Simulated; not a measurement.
Frontier orbitals of C2H2S2 (`S=C1CS1`).

```xyz
6

S    -2.221   -0.191   -0.537
C    -0.766    0.142    0.022
C     0.655   -0.166   -0.062
S     0.112    1.119    1.130
H     1.211    0.192   -0.924
H     1.009   -1.096    0.372
```

Total charge 0; spin multiplicity 1. Geometry: relaxed with PBE0-D4/def2-TZVP. Basis def2-TZVPP.

```
functional  HOMO (eV)  LUMO (eV)  gap (eV)
       PBE      -5.48      -3.03      2.45
      PBE0      -6.65      -2.22      4.43
     B3LYP      -6.40      -2.38      4.02
   r2SCANh      -6.14      -2.64      3.50
   ωB97M-V      -8.75      -0.12      8.63
```

Problem. What is the vertical ionisation energy at frozen-core CCSD(T)/CBS(def2)? (Estimate.)

Solution. The calculation gave: 8.98 eV (T1 of the cation 0.026).

A quarter of exact exchange (PBE0) shifts PBE's HOMO by −1.17 eV and its LUMO by +0.81 eV; full exchange at long range (ωB97M-V) shifts them by −3.28 and +2.92 eV. The gap opens from 2.44 to 8.64 eV, since occupied levels lose self-interaction and empty ones feel all the electrons. −ε(HOMO) differs from that ionisation energy by −3.50 eV with PBE and −0.22 eV with ωB97M-V.

B3LYP here is the variant with VWN-RPA as its local correlation; programs differ in this.

Wall times of runs on this molecule (6 atoms): PBE0-D4/def2-TZVPP single point, 2.4 s; B97M-V/def2-TZVPP single point, 7 s; wB97M-V/def2-TZVPP single point, 9.5 s; PBE0-D4/def2-TZVP relaxation, 17 s; CCSD(T)/def2-TZVPP single point, 31 s; PBE0-D4/def2-TZVP vibrational analysis, 63 s. They ran on 2 threads of Arm Neoverse V2. The hosts were shared with other jobs. The program was a development build.
